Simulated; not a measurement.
**A saddle search, step by step**

C₃H₉N, singlet, BLYP-D4/def2-TZVP. Settings; a guess of the unstable mode was typed too, and convergence needs a confirmed negative curvature besides the force tolerance:

```yaml
hamiltonian: {xc: {name: BLYP}, dispersion: d4}
saddle:
  f_tol: 0.1
  max_steps: 40
```

Start:

N1  (-0.324, -1.191, 0.598)
C2  (-0.435, 0.313, 0.094)
C3  (0.108, 0.281, -1.340)
H4  (-1.397, 0.549, 0.139)
C5  (0.523, 0.860, 1.021)
H6  (0.111, 1.390, 1.856)
H7  (1.297, 1.473, 0.603)
H8  (0.528, -0.844, 1.233)
H9  (-0.425, -2.095, -0.131)
H10  (-1.150, -1.427, 1.213)
H11  (0.222, 1.193, -1.784)
H12  (1.308, -0.035, -1.350)
H13  (-0.479, -0.501, -2.007)
(Å)

```tsv
step	energy less the last (meV)	largest force component (eV/Å)
1	1200.0	4.602
2	218.6	2.072
3	32.6	0.641
4	17.0	0.217
5	13.0	0.124
6	10.8	0.064
7	6.9	0.032
8	4.5	0.067
9	2.2	0.046
10	1.4	0.031
11	0.7	0.030
12	0.1	0.034
13	0.0	0.005
```

Step 5, positions (Å) and forces (eV/Å):

```
atom       x       y       z      Fx      Fy      Fz
  N1  -0.372  -1.251   0.611  -0.052  -0.111  -0.026
  C2  -0.383   0.285   0.058   0.010   0.062  -0.124
  C3   0.154   0.228  -1.373   0.031   0.018   0.032
  H4  -1.447   0.568   0.081   0.002   0.009   0.009
  C5   0.538   0.888   1.055   0.034  -0.003   0.062
  H6   0.061   1.398   1.896  -0.026   0.010   0.000
  H7   1.358   1.472   0.633   0.020   0.008  -0.008
  H8   0.553  -0.863   1.201   0.015   0.002   0.039
  H9  -0.346  -2.021  -0.084   0.043  -0.016   0.030
 H10  -1.148  -1.425   1.262  -0.019   0.018   0.015
 H11   0.163   1.239  -1.799  -0.039   0.002   0.005
 H12   1.193  -0.131  -1.360  -0.011  -0.011  -0.037
 H13  -0.438  -0.420  -2.033  -0.009   0.011   0.004
```

Last step (13):

```csv
atom,x (Å),y (Å),z (Å)
N1,-0.3778,-1.2789,0.6362
C2,-0.3624,0.3026,0.0543
C3,0.1245,0.2460,-1.3899
H4,-1.4225,0.5845,0.1148
C5,0.5498,0.8824,1.0665
H6,0.0782,1.5023,1.8325
H7,1.4657,1.3278,0.6693
H8,0.4398,-0.7857,1.3368
H9,-0.1310,-2.0365,-0.0226
H10,-1.2530,-1.5290,1.1184
H11,0.1076,1.2595,-1.8102
H12,1.1632,-0.1106,-1.4310
H13,-0.4950,-0.3969,-2.0296
```

The run took about 96 s on 4 CPU threads of an Arm Neoverse V2 (shared host).
